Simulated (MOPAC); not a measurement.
# PM6-D3H4 run of C5H10O (SMILES OC1CCCC1)

What is the vertical ionisation energy of C5H10O at PM6-D3H4? 

Program for the calculation: MOPAC 23.2.5.

6 further runs of the same task are left out: 6 set aside as unsound or not needed.

### 1 The structure to begin with

The species is C5H10O (16 atoms), meant as a singlet with charge 0. As SMILES, `OC1CCCC1`. The shape was relaxed beforehand at PM6-D3H4. This is one conformer, not always the lowest.

Bond lengths: O1–C2 1.434 Å, C2–C3 1.544 Å, C3–C4 1.541 Å, C4–C5 1.545 Å, C2–C6 1.542 Å, C5–C6 1.539 Å, O1–H7 0.976 Å, C2–H8 1.110 Å, C3–H9 1.113 Å, C3–H10 1.111 Å, C4–H11 1.111 Å, C4–H12 1.113 Å, C5–H13 1.113 Å, C5–H14 1.111 Å, C6–H15 1.112 Å, C6–H16 1.111 Å. Some angles: O1–C2–C3 110.7°, O1–C2–C6 110.9°, C3–C2–C6 107.1°, C2–C3–C4 107.3°, C3–C4–C5 107.3°, C4–C5–C6 106.5°, C2–C6–C5 106.2°, O1–C2–H8 101.4°, C3–C2–H8 113.4°, C6–C2–H8 113.3°.

### 2 Vibrational wavenumbers at PM6-D3H4

run.mop reads:

```
PM6-D3H4 THERMO(200,600,200) CHARGE=0 FORCE AUX(PRECISION=6) T=10M THREADS=1
job C5H10O
OC1CCCC1
O      0.493246 1     2.049279 1     0.660526 1
C      0.344508 1     0.652472 1     0.949266 1
C      1.279552 1    -0.192798 1     0.057219 1
C      0.389891 1    -0.976476 1    -0.927582 1
C     -1.063804 1    -0.501233 1    -0.710387 1
C     -1.097366 1     0.183017 1     0.667270 1
H      0.266848 1     2.246799 1    -0.268008 1
H      0.614782 1     0.621180 1     2.025874 1
H      1.983120 1     0.478906 1    -0.483465 1
H      1.874094 1    -0.891573 1     0.684291 1
H      0.706888 1    -0.791695 1    -1.976288 1
H      0.465940 1    -2.067073 1    -0.719591 1
H     -1.347380 1     0.226939 1    -1.502696 1
H     -1.769821 1    -1.358058 1    -0.744933 1
H     -1.411660 1    -0.542743 1     1.449513 1
H     -1.794979 1     1.048202 1     0.679700 1
```

The run is started by

```console
$ mopac run.mop
```

run.out:

```text
MOPAC v23.2.5
PM6-D3H4 CALCULATION RESULTS
[...]
           Empirical Formula: C5 H10 O  =    16 atoms
      MOLECULAR POINT GROUP   :   C1
[...]
 DIPOLE           X         Y         Z       TOTAL
 POINT-CHG.     1.742     0.571    -1.007     2.091
 HYBRID        -0.263     0.203    -0.339     0.474
 SUM            1.479     0.773    -1.345     2.144
          GRADIENT NORM =   0.10944
[...]
          ZERO POINT ENERGY      83.805 KCAL/MOL
[...]
 FREQUENCY            41.81         C  3 -- C  4         +21.4% (999.0%)      0.0%
[...]
 FREQUENCY           126.08         C  5 -- C  6         +21.7% (476.8%)      0.0%
[...]
 FREQUENCY          2780.42         C  4 -- H 11         +27.1% ( 50.7%)     97.7%
[...]
 FREQUENCY          2783.02         C  5 -- H 14         +20.6% ( 44.2%)     97.9%
[...]
 FREQUENCY          2785.04         C  6 -- H 16         +24.7% ( 48.2%)     98.2%
[...]
 FREQUENCY          2789.18         C  3 -- H 10         +18.3% ( 41.5%)     98.2%
[...]
   TEMP. (K)   PARTITION FUNCTION   H.O.F.    ENTHALPY  HEAT CAPACITY ENTROPY
                                   KCAL/MOL   CAL/MOLE    CAL/K/MOL  CAL/K/MOL
 298.00  VIB.     0.2526D+02                  2145.7289    16.9275    13.6176
         ROT.     0.1293D+06                   888.2803     2.9808    26.3703
         INT.     0.3267D+07                  3034.0092    19.9083    39.9878
         TRA.     0.7728D+27                  1480.4672     4.9680    39.2708
         TOT.                      -60.360    4514.4763    24.8763    79.2586
 200.00  VIB.     0.8139D+01                   882.2795     9.2589     8.5778
         ROT.     0.7110D+05                   596.1613     2.9808    25.1816
[...]
           FORCE CONSTANT IN CARTESIAN COORDINATES (Millidynes/A)
    ATOM   CHEMICAL       X               Y               Z
   NUMBER   SYMBOL  FORCE CONSTANT  FORCE CONSTANT  FORCE CONSTANT
      1       O        6.033153        1.445116        3.147353
      2       C        7.017216        6.969858        7.536865
      3       C        6.767466        6.823336        7.057554
      4       C        6.681713        7.107703        6.815342
      5       C        6.612385        6.731446        7.328763
      6       C        6.723673        7.335035        6.705201
      7       H        1.560234        0.776199        2.266864
      8       H        1.005869        1.568123        3.112368
      9       H        2.617250        2.179979        0.798826
     10       H        2.258711        0.753791        2.587880
[...]
 * JOB ENDED NORMALLY *
[...]
```

Wall time 0.42 s (1 thread of Arm Neoverse N1, shared host).

### 3 The doublet cation: a single-point energy at PM6-D3H4

input.mop reads:

```
1SCF DOUBLET DISP CHARGE=1 PM6-D3H4 AUX(PRECISION=9) THREADS=1
C5H10O charge 1

O 0.493246 1 2.049279 1 0.660526 1
C 0.344508 1 0.652472 1 0.949266 1
C 1.279552 1 -0.192798 1 0.057219 1
C 0.389891 1 -0.976476 1 -0.927582 1
C -1.063804 1 -0.501233 1 -0.710387 1
C -1.097366 1 0.183017 1 0.667270 1
H 0.266848 1 2.246799 1 -0.268008 1
H 0.614782 1 0.621180 1 2.025874 1
H 1.983120 1 0.478906 1 -0.483465 1
H 1.874094 1 -0.891573 1 0.684291 1
H 0.706888 1 -0.791695 1 -1.976288 1
H 0.465940 1 -2.067073 1 -0.719591 1
H -1.347380 1 0.226939 1 -1.502696 1
H -1.769821 1 -1.358058 1 -0.744933 1
H -1.411660 1 -0.542743 1 1.449513 1
H -1.794979 1 1.048202 1 0.679700 1
```

The run is started by

```console
$ mopac input.mop
```

input.out (excerpt; [...] marks lines left out):

```text
MOPAC v23.2.5
PM6-D3H4 CALCULATION RESULTS
[...]
           Empirical Formula: C5 H10 O  =    16 atoms
      MOLECULAR POINT GROUP   :   C1
[...]
     SCF FIELD WAS ACHIEVED
[...]
                              SUM =        166.46662 KCAL/MOL = FINAL HEAT OF FORMATION
          TOTAL ENERGY            =      -1030.86538 EV
          ELECTRONIC ENERGY       =      -4458.95663 EV
          CORE-CORE REPULSION     =       3428.09125 EV
          COSMO AREA              =        129.15 SQUARE ANGSTROMS
          COSMO VOLUME            =        121.39 CUBIC ANGSTROMS
          IONIZATION POTENTIAL    =         15.967087 EV
          ALPHA SOMO LUMO (EV)    =        -15.967 -4.855
          BETA  SOMO LUMO (EV)    =        -15.971 -9.295
          NO. OF ALPHA ELECTRONS  =         18
          NO. OF BETA  ELECTRONS  =         17
          MOLECULAR WEIGHT        =         86.1334         POINT GROUP:  C1
[...]
                             CARTESIAN COORDINATES
   1    O        0.493246000     2.049279000     0.660526000
[...]
              NET ATOMIC CHARGES AND DIPOLE CONTRIBUTIONS
  ATOM NO.   TYPE          CHARGE      No. of ELECS.   s-Pop       p-Pop
    1          O           0.106347        5.8937     1.85972     4.03394
    2          C          -0.003993        4.0040     1.15857     2.84542
    3          C          -0.260356        4.2604     1.11754     3.14282
    4          C          -0.258273        4.2583     1.09869     3.15958
    5          C          -0.260615        4.2606     1.09856     3.16205
    6          C          -0.264869        4.2649     1.11692     3.14795
    7          H           0.312047        0.6880     0.68795
    8          H           0.198664        0.8013     0.80134
    9          H           0.168523        0.8315     0.83148
   10          H           0.201770        0.7982     0.79823
   11          H           0.168160        0.8318     0.83184
   12          H           0.176275        0.8237     0.82373
[...]
 DIPOLE           X         Y         Z       TOTAL
 POINT-CHG.     0.502     2.062     0.699     2.235
 HYBRID         0.085     0.661    -0.045     0.668
 SUM            0.586     2.724     0.654     2.862
[...]
                    (S**2)  =    0.767380
[...]
 * JOB ENDED NORMALLY *
[...]
```

It took 0.06 s on 1 thread of Arm Neoverse N1, shared host.

### 4 Outcome

Level: PM6-D3H4.

```
                                          quantity           value
                run 2, PM6-D3H4: heat of formation  -60.4 kcal/mol
       run 2, PM6-D3H4: lowest harmonic wavenumber         42 cm⁻¹
      run 2, PM6-D3H4: highest harmonic wavenumber       2789 cm⁻¹
                run 2, PM6-D3H4: zero-point energy    350.6 kJ/mol
                      doublet cation: total energy    -37.88360 Eh
        doublet cation: HOMO energy (over α and β)       -15.97 eV
        doublet cation: LUMO energy (over α and β)        -9.29 eV
                 doublet cation: dispersion energy    -8.70 kJ/mol
                 doublet cation: heat of formation  166.5 kcal/mol
                              doublet cation: ⟨S²⟩           0.767
vertical ionisation energy (to the doublet cation)        9.836 eV
```

What this shows: Removing an electron at fixed nuclei costs 9.84 eV (227 kcal/mol). All 42 modes (run 2, PM6-D3H4) are real, so the shape is a minimum at this level.
